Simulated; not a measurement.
**Cohesive energy of 1T (CdI2-type) HfTe2 at several levels of theory**

No measured value is used here.

```
level (code)     value (eV/atom)  cell (Å³/atom)
---------------  ---------------  --------------
LDA                 [?]           27.65
PBE                4.57           32.91
PBEsol             5.05           28.74
HSE06              4.51           33.02
PBE0               4.51           32.96
```

What belongs in the gaps?


- LDA, value (eV/atom): 5.51

Density-functional levels without +SOC have no spin–orbit coupling, which shifts binding energies of heavy elements. LDA, PBE, PBEsol, HSE06, PBE0: the cell comes from a level without a dispersion term, which matters for the spacing of layers, chains or molecules. LDA, PBE, PBEsol, HSE06, PBE0: the relaxation could not lower the start's symmetry, so the cell can be a saddle point above a distorted one. HSE06, PBE0: the free atom's electronic state is in doubt. Each level is taken at its own relaxed cell. Cutoffs and k meshes differ between the levels. The program's density-functional and Hartree–Fock values are scalar-relativistic unless marked +SOC, with PAW data made under PBE.
